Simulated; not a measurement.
# AlN, triplet: reading a ladder of total energies

Geometry: a PBE0/def2-TZVP stationary point for this spin.

```xyz
2

Al    0.0000    0.0000    0.0000
N     0.0000    0.0000    1.7893
```

Basis cc-pVTZ. Only valence electrons are correlated (noble-gas cores frozen), which leaves 8 electrons in 58 orbitals. R marks a restricted (for open shells ROHF) determinant, U an unrestricted one.

Full CI isn't at hand for all of this; UCCSDT(Q) serves as the reference, and is uncertain by about the last step of the cluster series.

The cluster runs stand on a determinant 0.37 eV above the lowest UHF solution, chosen by trial CCSD; the correlation energy below is counted from it.

Runs differ by some tens of microhartree through their thresholds and, for an open shell, their frozen cores, so steps under 0.03 kcal/mol mean nothing.

| level | total energy (hartree) |
| --- | --- |
| UHF determinant under the cluster runs | -296.298813 |
| UMP2 | -296.485215 |
| UCCSD | -296.516887 |
| UCCSD(T) | -296.527086 |
| UCCSDT | -296.529272 |
| UCCSDT(Q) | -296.530412 |

Q: What is the correlation energy at UCCSDT(Q), and what share of it do UMP2 and UCCSD(T) recover?

A: E(corr) = -296.530412 − (-296.298813) = -0.231599 hartree = -6.302 eV. UMP2: -0.186402 / -0.231599 = 80.48 %. UCCSD(T): -0.228273 / -0.231599 = 98.56 %.

Q: By how many kcal/mol does UCCSD(T) miss UCCSDT(Q) (1 hartree = 627.509 kcal/mol), and which steps make up the rest?

A: -296.527086 − (-296.530412) = 0.003326 hartree = 2.09 kcal/mol. Steps: UCCSDT − UCCSD(T) = -1.37, UCCSDT(Q) − UCCSDT = -0.72 kcal/mol. Differences between like states or geometries often cancel part of this.

Cost: 89 timed runs behind this (inputs of 2 atoms) took 0.42 to 93 s of wall time each (median 4.5 s), on one thread of Arm Neoverse V2. Of these: PBE/cc-pVTZ (5 runs), 0.72 to 10 s each; PBE0/cc-pVTZ (6 runs), 0.78 to 8 s each; CCSD(T)/cc-pVTZ (10 runs), 2.1 to 30 s each; CCSDT(Q)/cc-pVTZ (10 runs), 21 to 93 s each. Launch command: `dft run in.yaml --threads 1 --pin off --events-out ev --progress --plain --max-ram 2393MiB`. This isn't a like-for-like benchmark. The hosts were shared, so the times are rough. The program was a development build.
